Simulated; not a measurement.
Input:

Input:
```yaml
crystal:
  periodic: [false, false, false]
  atoms:
    - {symbol: N, position_ang: [-0.00000000, -0.00000000, -0.55206952]}
    - {symbol: N, position_ang: [0.00000000, 0.00000000, 0.55206952]}
basis:
  gaussian:
    orbitals: 6-31G*
hamiltonian:
  xc: {name: PBE0}
total_charge: 1
magnetization: {spin_polarized: true, initial_magnetization: 1}
```

What final total energy does it print?

-108.82395 Eh (PBE0/6-31G*).
